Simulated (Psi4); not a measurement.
**PF3 (SMILES FP(F)F): TPSS/cc-pVDZ (sweep point 1)**

What is the vertical ionisation energy of PF3 at TPSS/cc-pVDZ (sweep point 1)? 

The calculation is run with Psi4 1.11.

## Step 1: The structure to begin with

PF3 has 4 atoms, charge 0, and is taken as a singlet. As SMILES, `FP(F)F`. Geometry: relaxed at GFN2-xTB.

Bond lengths: P1–F2 1.597 Å, P1–F3 1.598 Å, P1–F4 1.598 Å. Angles: F2–P1–F3 94.0°, F2–P1–F4 93.9°, F3–P1–F4 94.0°.

## Step 2: The energy at TPSS/cc-pVDZ (sweep point 1)

File f3p.in:

```
memory 1600 MB

molecule {
  P     -0.00874943     0.00961871     1.21375219
  F      2.55039328    -0.05586030    -0.38389786
  F     -1.22546849     2.23034926    -0.43121660
  F     -1.31619425    -2.18410766    -0.39863773
  units au
  symmetry c1
}

set basis cc-pVDZ
set puream true
set scf_type pk
set dft_radial_points 99
set dft_spherical_points 590

energy('tpss')
```

Started as:

```
$ psi4 -i f3p.in -o f3p.out -n 1
```

f3p.out:

```text
[...]
  Running in c1 symmetry.
[...]
  Nuclear repulsion =  189.190298270883147
[...]
  Multiplicity = 1
[...]
  Nalpha       = 21
  Nbeta        = 21
[...]
    Number of basis functions: 60
[...]
   @RKS iter   1:  -640.91311682024457   -1.59205e-01   9.17173e-03 ADIIS/DIIS
[...]
   @RKS iter   8:  -641.00747440969292   -1.20417e-09   1.13333e-07 DIIS
[...]
    Orbital Energies [Eh]
    ---------------------
    Doubly Occupied:
       1A    -76.771439     2A    -24.449103     3A    -24.448826
       4A    -24.448698     5A     -6.516506     6A     -4.697307
       7A     -4.697298     8A     -4.689268     9A     -1.187806
      10A     -1.133813    11A     -1.133417    12A     -0.606087
      13A     -0.486748    14A     -0.486612    15A     -0.456721
      16A     -0.409717    17A     -0.409613    18A     -0.367904
      19A     -0.367697    20A     -0.356308    21A     -0.294431
[...]
  @RKS Final Energy:  -641.00747440969292
   => Energetics <=
    Nuclear Repulsion Energy =            189.1902982708831473
    One-Electron Energy =               -1266.1912469681917628
    Two-Electron Energy =                 490.7881301744174039
    DFT Exchange-Correlation Energy =     -54.7946558868017490
    Empirical Dispersion Energy =           0.0000000000000000
    VV10 Nonlocal Energy =                  0.0000000000000000
    Total Energy =                       -641.0074744096929180
[...]
 Multipole Moments:
 ------------------------------------------------------------------------------------
     Multipole            Electronic (a.u.)      Nuclear  (a.u.)        Total (a.u.)
 ------------------------------------------------------------------------------------
 L = 1.  Multiply by 2.5417464519 to convert [e a0] to [Debye]
 Dipole X            :          0.0003553           -0.0024701           -0.0021149
 Dipole Y            :          0.0023440            0.0027170            0.0050610
 Dipole Z            :          0.2248775            0.3428508            0.5677283
 Magnitude           :                                                    0.5677548
[...]
```

Wall time 11 s (1 thread of AMD EPYC 9R14 (Zen 4), shared host); peak memory 1.2 GiB.

## Step 3: The doublet cation at the same level

File job.in:

```
memory 1.6 GB

molecule system {
  1 2
  P     -0.00874943     0.00961871     1.21375219
  F      2.55039328    -0.05586030    -0.38389786
  F     -1.22546849     2.23034926    -0.43121660
  F     -1.31619425    -2.18410766    -0.39863773
  units au
  symmetry c1
}

set {
  basis cc-pVDZ
  reference uks
  puream true
  scf_type pk
  dft_radial_points 99
  dft_spherical_points 590
  maxiter 150
}

E, wfn = energy("tpss", return_wfn=True)
```

Started as:

```
$ psi4 -i job.in -o job.out -n 1
```

job.out:

```text
[...]
  Running in c1 symmetry.
[...]
  Nuclear repulsion =  189.190298270883147
[...]
  Multiplicity = 2
[...]
  Nalpha       = 21
  Nbeta        = 20
[...]
    Number of basis functions: 60
[...]
   @UKS iter   1:  -640.45927830065671    2.94633e-01   8.53709e-03 ADIIS/DIIS
[...]
   @UKS iter  10:  -640.56728570655150   -4.94463e-08   5.70331e-07 DIIS
[...]
   @S^2 Observed:                7.526849672E-01
[...]
    Orbital Energies [Eh]
    ---------------------
    Alpha Occupied:
       1A    -77.149399     2A    -24.771250     3A    -24.771093
       4A    -24.770995     5A     -6.887166     6A     -5.067018
       7A     -5.067010     8A     -5.066733     9A     -1.499510
      10A     -1.444381    11A     -1.444057    12A     -0.925658
      13A     -0.794908    14A     -0.794802    15A     -0.770090
      16A     -0.711238    17A     -0.711125    18A     -0.666313
      19A     -0.666175    20A     -0.653207    21A     -0.646234
    Alpha Virtual:
      22A     -0.361651    23A     -0.361489    24A     -0.199332
      25A      0.046369    26A      0.068916    27A      0.088260
[...]
  @UKS Final Energy:  -640.56728570655150
   => Energetics <=
    Nuclear Repulsion Energy =            189.1902982708831473
    One-Electron Energy =               -1252.6997546964807952
    Two-Electron Energy =                 477.2912227074989460
    DFT Exchange-Correlation Energy =     -54.3490519884528851
    Empirical Dispersion Energy =           0.0000000000000000
    VV10 Nonlocal Energy =                  0.0000000000000000
    Total Energy =                       -640.5672857065515018
[...]
 Multipole Moments:
 ------------------------------------------------------------------------------------
     Multipole            Electronic (a.u.)      Nuclear  (a.u.)        Total (a.u.)
 ------------------------------------------------------------------------------------
 L = 1.  Multiply by 2.5417464519 to convert [e a0] to [Debye]
 Dipole X            :         -0.0064180           -0.0024701           -0.0088881
 Dipole Y            :          0.0083075            0.0027170            0.0110245
 Dipole Z            :          1.0100113            0.3428508            1.3528621
 Magnitude           :                                                    1.3529362
[...]
```

It took 20 s on 1 thread of AMD EPYC 9R14 (Zen 4), shared host; peak memory 1.2 GiB.

## Step 4: Summary of results

At TPSS/cc-pVDZ (sweep point 1):

| quantity | value |
| --- | --- |
| singlet PF3: total energy | -641.00747 Eh |
| singlet PF3: dipole moment | 1.44 D |
| singlet PF3: HOMO energy | -8.01 eV |
| singlet PF3: LUMO energy | -1.03 eV |
| singlet PF3: HOMO–LUMO gap | 6.98 eV |
| doublet cation: total energy | -640.56729 Eh |
| doublet cation: HOMO energy (highest over α and β) | -17.58 eV |
| doublet cation: LUMO energy (lowest over α and β) | -15.84 eV |
| doublet cation: ⟨S²⟩ | 0.753 |
| vertical ionisation energy (to the doublet cation) | 11.978 eV |

In words: The vertical ionisation energy comes to 11.98 eV (276 kcal/mol). The negative HOMO energy of the first species, 8.01 eV, lies 3.97 eV below that difference.
